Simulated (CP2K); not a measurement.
**BH (SMILES [BH]): PBE/DZVP-MOLOPT-SR-GTH (core potential)**

What is the vertical singlet–triplet gap of BH at PBE/DZVP-MOLOPT-SR-GTH (core potential)? 

The results are computed with CP2K 2026.2.

1 further run of the same task is left out (set aside as unsound or not needed).

### 1 The molecule

The species is BH (2 atoms), meant as a singlet with charge 0. As SMILES, `[BH]`. The bond length is the measured one.

Bond lengths: B1–H2 1.232 Å.

### 2 A single-point energy at PBE/DZVP-MOLOPT-SR-GTH (core potential)

job.inp reads:

```
&GLOBAL
   PROJECT_NAME job
   RUN_TYPE ENERGY
   PRINT_LEVEL MEDIUM
&END GLOBAL

&FORCE_EVAL
   METHOD QUICKSTEP
   &DFT
      BASIS_SET_FILE_NAME BASIS_MOLOPT
      POTENTIAL_FILE_NAME GTH_POTENTIALS
      &QS
         METHOD GPW
         EPS_DEFAULT 1.0E-10
      &END QS
      &MGRID
         CUTOFF 400
         REL_CUTOFF 50
         NGRIDS 4
      &END MGRID
      &POISSON
         PERIODIC NONE
         POISSON_SOLVER WAVELET
      &END POISSON
      &SCF
         SCF_GUESS ATOMIC
         EPS_SCF 1.0E-06
         MAX_SCF 150
         ADDED_MOS 10
         &DIAGONALIZATION
            ALGORITHM STANDARD
         &END DIAGONALIZATION
         &MIXING
            METHOD BROYDEN_MIXING
            ALPHA 0.3
            NBUFFER 4
         &END MIXING
      &END SCF
      &XC
         &XC_FUNCTIONAL PBE
         &END XC_FUNCTIONAL
      &END XC
      &PRINT
         &MOMENTS
            PERIODIC F
            REFERENCE COM
            MAX_MOMENT 1
         &END MOMENTS
         &MO ON
            ENERGIES T
            OCCUPATION_NUMBERS T
            NDIGITS 6
            &EACH
               QS_SCF 0
            &END EACH
            ADD_LAST NUMERIC
         &END MO
         &HIRSHFELD OFF
         &END HIRSHFELD
      &END PRINT
   &END DFT
   &SUBSYS
      &CELL
         ABC 11.2 11.2 11.2
         PERIODIC NONE
      &END CELL
      &COORD
         B      0.000000     0.000000     0.000000
         H      0.000000     0.000000     1.232400
      &END COORD
      &TOPOLOGY
         &CENTER_COORDINATES
         &END CENTER_COORDINATES
      &END TOPOLOGY
      &KIND B
         BASIS_SET DZVP-MOLOPT-SR-GTH-q3
         POTENTIAL GTH-PBE-q3
      &END KIND
      &KIND H
         BASIS_SET DZVP-MOLOPT-SR-GTH-q1
         POTENTIAL GTH-PBE-q1
      &END KIND
   &END SUBSYS
&END FORCE_EVAL
```

Command:

```bash
$ OMP_NUM_THREADS=1 cp2k.psmp -i job.inp -o job.out
```

What it wrote:

```text
CP2K| version string:                                       CP2K version 2026.2
 CP2K| Input file name                                                   job.inp

 GLOBAL| Basis set file name                                        BASIS_MOLOPT
 GLOBAL| Potential file name                                      GTH_POTENTIALS
 GLOBAL| Coordinate file name                                      __STD_INPUT__
 GLOBAL| Method name                                                        CP2K
 GLOBAL| Project name                                                        job
 GLOBAL| Run type                                                         ENERGY
 GLOBAL| FFT library                                                       FFTW3
 GLOBAL| Diagonalization library                                       ScaLAPACK
 GLOBAL| Global print level                                               MEDIUM
 GLOBAL| Total number of message passing processes                             1
 GLOBAL| Number of threads for this process                                    1
 GLOBAL| CPU model name                          Intel(R) Xeon(R) Platinum 8559C

 CELL| Volume [angstrom^3]:                                          1404.928000
 CELL| Vector a [angstrom]:      11.200     0.000     0.000   |a| =    11.200000
 CELL| Vector b [angstrom]:       0.000    11.200     0.000   |b| =    11.200000
 CELL| Vector c [angstrom]:       0.000     0.000    11.200   |c| =    11.200000
 CELL| Angle (b,c), alpha [degree]:                                    90.000000
 CELL| Angle (a,c), beta  [degree]:                                    90.000000
 CELL| Angle (a,b), gamma [degree]:                                    90.000000
 CELL| Numerically orthorhombic:                                             YES
 CELL| Periodicity                                                          NONE

 GENERATE|  Preliminary Number of Bonds generated:                             0
 GENERATE|  Achieved consistency in connectivity generation.

 DFT| Spin restricted Kohn-Sham (RKS) calculation                            RKS
 DFT| Multiplicity                                                             1
 DFT| Number of spin states                                                    1
 DFT| Charge                                                                   0
 DFT| Self-interaction correction (SIC)                                       NO
 DFT| Cutoffs: density                                              1.000000E-10
 DFT|          gradient                                             1.000000E-10
 DFT|          tau                                                  1.000000E-10
 DFT|          cutoff_smoothing_range                               0.000000E+00
 DFT| XC density smoothing                                                  NONE
 DFT| XC derivatives                                                          PW

 FUNCTIONAL| PBE:

 QS| Method:                                                                 GPW
 QS| Density plane wave grid type                        NON-SPHERICAL FULLSPACE
 QS| Number of grid levels:                                                    4
 QS| Density cutoff [a.u.]:                                                200.0
 QS| Multi grid cutoff [a.u.]: 1) grid level                               200.0
 QS|                           2) grid level                                66.7
 QS|                           3) grid level                                22.2
 QS|                           4) grid level                                 7.4
 QS| Grid level progression factor:                                          3.0
 QS| Relative density cutoff [a.u.]:                                        25.0
 QS| Interaction thresholds: eps_pgf_orb:                                1.0E-05
 QS|                         eps_filter_matrix:                          0.0E+00
 QS|                         eps_core_charge:                            1.0E-12
 QS|                         eps_rho_gspace:                             1.0E-10
 QS|                         eps_rho_rspace:                             1.0E-10
 QS|                         eps_gvg_rspace:                             1.0E-05
 QS|                         eps_ppl:                                    1.0E-02
 QS|                         eps_ppnl:                                   1.0E-07

 ATOMIC KIND INFORMATION

  1. Atomic kind: B                                     Number of atoms:       1

     Orbital Basis Set                                     DZVP-MOLOPT-SR-GTH-q3

       Number of orbital shell sets:                                           1
       Number of orbital shells:                                               5
       Number of primitive Cartesian functions:                                4
       Number of Cartesian basis functions:                                   14
       Number of spherical basis functions:                                   13
       Norm type:                                                              2

       Atomic covalent radius [Angstrom]:                                  0.820

       Atomic van der Waals radius [Angstrom]:                             1.920

     GTH Potential information for                                    GTH-PBE-q3
       Gaussian exponent of the core charge distribution:               2.848129
       Electronic configuration (s p d ...):                               2   1

  2. Atomic kind: H                                     Number of atoms:       1

     Orbital Basis Set                                     DZVP-MOLOPT-SR-GTH-q1

       Number of orbital shell sets:                                           1
       Number of orbital shells:                                               3
       Number of primitive Cartesian functions:                                5
       Number of Cartesian basis functions:                                    5
       Number of spherical basis functions:                                    5
       Norm type:                                                              2

       Atomic covalent radius [Angstrom]:                                  0.320

       Atomic van der Waals radius [Angstrom]:                             1.090

     GTH Potential information for                                    GTH-PBE-q1
       Gaussian exponent of the core charge distribution:              12.500000
       Electronic configuration (s p d ...):                                   1

 MOLECULE KIND INFORMATION

 All atoms are their own molecule, skipping detailed information

 TOTAL NUMBERS AND MAXIMUM NUMBERS

  Total number of            - Atomic kinds:                                   2
                             - Atoms:                                          2
                             - Shell sets:                                     2
                             - Shells:                                         8
                             - Primitive Cartesian functions:                  9
                             - Cartesian basis functions:                     19
                             - Spherical basis functions:                     18

  Maximum angular momentum of- Orbital basis functions:                        2
                             - Local part of the GTH pseudopotential:          2
                             - Non-local part of the GTH pseudopotential:      0

 MODULE QUICKSTEP: ATOMIC COORDINATES IN ANGSTROM

   Atom Kind Element         X             Y             Z       Z(eff)     Mass
      1    1 B     5      5.600000      5.600000      4.983800   3.0000  10.8110
      2    2 H     1      5.600000      5.600000      6.216200   1.0000   1.0079

 SCF PARAMETERS         Density guess:                                    ATOMIC
                        --------------------------------------------------------
                        max_scf:                                             150
                        max_scf_history:                                       0
                        max_diis:                                              4
                        --------------------------------------------------------
                        eps_scf:                                        1.00E-06
                        eps_scf_history:                                0.00E+00
                        eps_diis:                                       1.00E-01
                        eps_eigval:                                     1.00E-05
                        --------------------------------------------------------
                        level_shift [a.u.]:                             0.000000
                        added MOs                                        10    0
                        --------------------------------------------------------
                        Mixing method:                            BROYDEN_MIXING
                                                charge density mixing in g-space
                        --------------------------------------------------------
                        No outer SCF

 PW_GRID| Information for grid number                                          1
 PW_GRID| Cutoff [a.u.]                                                    200.0
 PW_GRID| spherical cutoff:                                                   NO
 PW_GRID|   Bounds   1            -67      67                Points:         135
 PW_GRID|   Bounds   2            -67      67                Points:         135
 PW_GRID|   Bounds   3            -67      67                Points:         135
 PW_GRID| Volume element (a.u.^3)  0.3853E-02     Volume (a.u.^3)      9480.9242
 PW_GRID| Grid span                                                    FULLSPACE
 [... coarser grids ...]

 POISSON| Solver                                                         WAVELET
 POISSON| Wavelet| Scaling function                                           40
 POISSON| Periodicity                                                       NONE

 Extrapolation method: initial_guess

 Atomic guess: The first density matrix is obtained in terms of atomic orbitals
               and electronic configurations assigned to each atomic kind

 [... atomic calculations of the guess ...]

 Re-scaling the density matrix to get the right number of electrons
                  # Electrons              Trace(P)               Scaling factor
                            4                 4.000                        1.000

 Number of electrons:                                                          4
 Number of occupied orbitals:                                                  2
 Number of molecular orbitals:                                                12

 Number of orbital functions:                                                 18
 Number of independent orbital functions:                                     18

 SCF WAVEFUNCTION OPTIMIZATION

  Step     Update method      Time    Convergence         Total energy    Change
  ------------------------------------------------------------------------------
     1 NoMix/Diag. 0.30E+00    2.4     0.64654286        -3.0753476852 -3.08E+00
     2 Broy./Diag. 0.30E+00    2.1     0.01444295        -3.1540920374 -7.87E-02
     3 Broy./Diag. 0.30E+00    2.2     0.03981779        -3.2169644777 -6.29E-02
     4 Broy./Diag. 0.30E+00    2.2     0.00391933        -3.2411706838 -2.42E-02
     5 Broy./Diag. 0.30E+00    2.3     0.00493338        -3.2334964987  7.67E-03
     6 Broy./Diag. 0.30E+00    2.4     0.00220585        -3.2314014764  2.10E-03
     7 Broy./Diag. 0.30E+00    2.4     0.00252023        -3.2309284757  4.73E-04
     8 Broy./Diag. 0.30E+00    2.5     0.00037024        -3.2319190508 -9.91E-04
     9 Broy./Diag. 0.30E+00    2.5     0.00007612        -3.2318934680  2.56E-05
    10 Broy./Diag. 0.30E+00    2.3     0.00011378        -3.2315850407  3.08E-04
    11 Broy./Diag. 0.30E+00    2.7     0.00002492        -3.2315739839  1.11E-05
    12 Broy./Diag. 0.30E+00    2.5     0.00006425        -3.2315839173 -9.93E-06
    13 Broy./Diag. 0.30E+00    2.4     0.00005259        -3.2315488689  3.50E-05
    14 Broy./Diag. 0.30E+00    2.4     0.00001472        -3.2314963297  5.25E-05
    15 Broy./Diag. 0.30E+00    2.4     0.00001531        -3.2314919328  4.40E-06
    16 Broy./Diag. 0.30E+00    2.5     0.00001232        -3.2315098946 -1.80E-05
    17 Broy./Diag. 0.30E+00    2.4     0.00000250        -3.2315093130  5.82E-07
    18 Broy./Diag. 0.30E+00    2.5     0.00000560        -3.2315030870  6.23E-06
    19 Broy./Diag. 0.30E+00    2.4     0.00001177        -3.2315028703  2.17E-07
    20 Broy./Diag. 0.30E+00    2.4     0.00000205        -3.2315050095 -2.14E-06
    21 Broy./Diag. 0.30E+00    2.3     0.00000459        -3.2315029539  2.06E-06
    22 Broy./Diag. 0.30E+00    2.3     0.00000101        -3.2315003839  2.57E-06
    23 Broy./Diag. 0.30E+00    2.5     0.00000115        -3.2315013050 -9.21E-07
    24 Broy./Diag. 0.30E+00    2.3     0.00000042        -3.2315022766 -9.72E-07

  *** SCF run converged in    24 steps ***

  Electronic density on regular grids:         -4.0000000000        0.0000000000
  Core density on regular grids:                3.9999999993       -0.0000000007
  Total charge density on r-space grids:       -0.0000000007
  Total charge density g-space grids:          -0.0000000007

  Overlap energy of the core charge distribution:               0.00000067899458
  Self energy of the core charge distribution:                 -7.46991294256441
  Core Hamiltonian energy:                                      2.21077855311581
  Hartree energy:                                               3.27971150268730
  Exchange-correlation energy:                                 -1.25208006884313

  Total energy:                                                -3.23150227660986

 MO| EIGENVALUES AND OCCUPATION NUMBERS
 MO|
 MO|  Index      Eigenvalue [a.u.]        Eigenvalue [eV]             Occupation
 MO|      1              -0.433127             -11.785979               2.000000
 MO|      2              -0.192149              -5.228646               2.000000
 MO|      3              -0.116021              -3.157082               0.000000
 MO|      4              -0.116021              -3.157082               0.000000
 MO|      5               0.189381               5.153328               0.000000
 MO|      6               0.286341               7.791741               0.000000
 MO|      7               0.360952               9.822005               0.000000
 MO|      8               0.360952               9.822005               0.000000
 MO|      9               0.422505              11.496945               0.000000
 MO|     10               0.422505              11.496945               0.000000
 MO|     11               0.610434              16.610760               0.000000
 MO|     12               0.610434              16.610763               0.000000
 MO| Sum:                                                               4.000000
 MO| E(Fermi):           -0.192149 a.u.         -5.228646 eV
 MO| Band gap:            0.076129 a.u.          2.071564 eV

 !-----------------------------------------------------------------------------!
                     Mulliken Population Analysis

 #  Atom  Element  Kind  Atomic population                           Net charge
       1     B        1          3.051923                             -0.051923
       2     H        2          0.948077                              0.051923
 # Total charge                              4.000000                  0.000000

 !-----------------------------------------------------------------------------!

 ELECTRIC/MAGNETIC MOMENTS
  Reference Point [Bohr]             10.58246634     10.58246634      9.61662966
  Charges
    Electronic=     -4.00000000    Core=     4.00000000    Total=     0.00000000
  Dipoles are based on the traditional operator.
  Dipole moment [Debye]
    X= -0.2726824E-08 Y= -0.2726822E-08 Z=  0.1621076E+01  Total=      1.6210761

 ENERGY| Total FORCE_EVAL ( QS ) energy [hartree]             -3.231502276609858

 MEMORY| Estimated peak process memory [MiB]                                1386

 -------------------------------------------------------------------------------
 ----                             MULTIGRID INFO                            ----
 -------------------------------------------------------------------------------
 count for grid        1:           2674          cutoff [a.u.]          200.00
 count for grid        2:           1241          cutoff [a.u.]           66.67
 count for grid        3:            883          cutoff [a.u.]           22.22
 count for grid        4:            303          cutoff [a.u.]            7.41
 total gridlevel count  :           5101

 -------------------------------------------------------------------------------
 -                                                                             -
 -                                T I M I N G                                  -
 -                                                                             -
 -------------------------------------------------------------------------------
 SUBROUTINE                       CALLS  ASD         SELF TIME        TOTAL TIME
                                MAXIMUM       AVERAGE  MAXIMUM  AVERAGE  MAXIMUM
 CP2K                                 1  1.0    0.110    0.110   58.965   58.965
 qs_energies                          1  2.0    0.000    0.000   58.216   58.216
 scf_env_do_scf                       1  3.0    0.000    0.000   57.555   57.555
 scf_env_do_scf_inner_loop           24  4.0    0.002    0.002   57.555   57.555
 qs_ks_update_qs_env                 24  5.0    0.000    0.000   46.507   46.507
 rebuild_ks_matrix                   24  6.0    0.000    0.000   46.506   46.506
 qs_ks_build_kohn_sham_matrix        24  7.0    0.004    0.004   46.506   46.506
 fft_wrap_pw1pw2                    485  9.9    0.009    0.009   29.846   29.846
 fft_wrap_pw1pw2_200                338 11.1    3.513    3.513   29.253   29.253
 qs_vxc_create                       24  8.0    0.001    0.001   25.446   25.446
 xc_vxc_pw_create                    24  9.0    0.394    0.394   25.446   25.446
 pw_poisson_solve                    24  8.0    1.065    1.065   15.631   15.631
 xc_pw_derive                       144 11.0    0.002    0.002   15.148   15.148
 fft3d_s                            486 11.9   14.921   14.921   14.931   14.931
 xc_rho_set_and_dset_create          24 10.0    0.468    0.468   14.254   14.254
 -------------------------------------------------------------------------------

 -------------------------------------------------------------------------------
```

Run time: 60 s. Hardware: 1 thread of Intel Xeon Platinum 8559C (Emerald Rapids), shared host; peak memory 1.4 GiB.

(Part 1 of 2 ends here.)
